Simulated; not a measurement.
Reaction: CH4O (methanol, SMILES CO) → CH3O (SMILES [CH2]O, doublet) + H (doublet) (the C-H bond breaks)
Each species at its own B3LYP-D3(BJ)/def2-TZVP minimum.

Quantity: bond dissociation energy (enthalpy at 298 K, B3LYP-D3(BJ) rigid-rotor harmonic-oscillator terms), in kJ/mol. Open shells are spin-unrestricted; no spin-orbit coupling. CBS(X,Y): correlation extrapolated as X^-3, Hartree-Fock from the larger set (Q,5: extrapolated as (X+1)exp(-9√X)). A bracket is a step between two methods taken in the basis named. Functionals run without relativity, which enters their misses. Double hybrids freeze cores in their MP2 part. 'core' is core correlation in cc-pwCVTZ, 'X2C' scalar relativity in cc-pVTZ-DK, both at CCSD(T). For partners of very few electrons the exact lower level stands in for a higher one.

From measured enthalpies of formation at 298 K: 96.2 kcal/mol (Active Thermochemical Tables 1.112 (ions: stationary electron), as tabulated in the package chemicals). The calculations leave out spin-orbit terms.

Task: How far off this value is PBE/def2-TZVPD, in which direction, and which of these levels come nearer: r2SCAN/def2-TZVPD, B3LYP/def2-TZVPD, PBE0/def2-TZVPD, wB97M-V/def2-TZVPD, B2PLYP/def2-TZVPD, CCSD(T)/CBS(cc-pVQZ,cc-pV5Z) + core + X2C?

Result: PBE gives 381.1 kJ/mol, 21.5 kJ/mol below it. Errors of the others: r2SCAN/def2-TZVPD -24.1; B3LYP/def2-TZVPD -12.5; PBE0/def2-TZVPD -19.3; wB97M-V/def2-TZVPD -4.9; B2PLYP/def2-TZVPD -12.3; CCSD(T)/CBS(cc-pVQZ,cc-pV5Z) + core + X2C 0.3; CCSD(T)/CBS(cc-pVQZ,cc-pV5Z) + [CCSDT(Q) - CCSD(T)]/cc-pVDZ + core + X2C 0.1 kJ/mol. Nearer than PBE: B3LYP/def2-TZVPD, PBE0/def2-TZVPD, wB97M-V/def2-TZVPD, B2PLYP/def2-TZVPD, CCSD(T)/CBS(cc-pVQZ,cc-pV5Z) + core + X2C, CCSD(T)/CBS(cc-pVQZ,cc-pV5Z) + [CCSDT(Q) - CCSD(T)]/cc-pVDZ + core + X2C.
